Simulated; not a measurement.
Born–Oppenheimer molecular dynamics of C2H5N (8 atoms, charge 0, multiplicity 1). It starts at the highest image of a converged band. Of that band: Neighbouring images differ by up to 1.5 eV, so the band resolves the path poorly. A vibrational analysis at the climbing image gives one clearly imaginary mode, 1875i cm⁻¹: a first-order saddle point.

All numbers below come from RKS PBE-D4/def2-TZVP.

```json
{"ensemble": "NVE (velocity Verlet)", "time step": "0.5 fs", "steps asked": "200", "starting velocities drawn for": "100 K", "seed": "11982"}
```

First frame:

```xyz
8
Properties=species:S:1:pos:R:3
C -1.101 0.777 -0.764
N 0.138 0.433 -0.505
C 0.634 -0.488 0.527
H -1.918 0.344 -0.124
H -0.015 1.091 -1.485
H -0.229 -0.831 1.126
H 1.128 -1.349 0.055
H 1.363 0.024 1.170
```

Task: How far do the bonds stretch over the last three quarters of this one trajectory? (Pairs bonded in most of those frames.)

Result: 
```tsv
bond	mean (Å)	spread (Å)	shortest	longest
C1–N2	1.272	0.045	1.19	1.39
C1–H4	1.163	0.124	0.94	1.40
N2–C3	1.470	0.072	1.34	1.57
C3–H6	1.112	0.016	1.08	1.15
C3–H7	1.102	0.006	1.09	1.12
C3–H8	1.103	0.019	1.07	1.13
```

Mean temperature of the second half: 2075 K. The conserved energy wandered by up to 5.3 meV per atom (net -1.7 meV per atom), which is poor conservation. The system heated up, since it started high on the potential surface and ran downhill. A run of 0.1 ps of so small a system gives no equilibrium averages. The orbitals stay closed-shell, which can raise the energy where a bond breaks towards radicals; this wasn't checked here.

Time of the run: 2.6 min on 2 threads of AMD EPYC 7R13 Processor (Zen 3), with other jobs on the host, peak memory 0.18 GiB.
